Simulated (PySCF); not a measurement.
The scaffold NC-X carries different groups X. Gas-phase values, no solvent. One relaxed conformer stands for each flexible species; it need not be the lowest. Strings in code marks are SMILES.

All values below come from B3LYP-D3(BJ)/def2-TZVP run with PySCF 2.14.0. All candidates: neutral, multiplicity 1. B3LYP has the VWN-RPA correlation part, as in Gaussian. Excitations are Tamm–Dancoff values on a coarser integration grid. The basis has no diffuse functions, so Rydberg states are missing or too high.

| Property | Value |
|---|---|
| LUMO | -1.53 eV |
| S1 excitation (TDA) | 6.66 eV |
| HOMO | -9.91 eV |

Name which member has these values.
(A) `N#CN`
(B) `N#CB(O)O`
(C) `CSC#N`
(D) `C=CC#N`

B, `N#CB(O)O`. The others give `CSC#N`: -1.11 eV, 4.92 eV, -7.44 eV; `C=CC#N`: -1.94 eV, 6.13 eV, -8.23 eV; `N#CN`: -0.24 eV, 6.41 eV, -7.78 eV
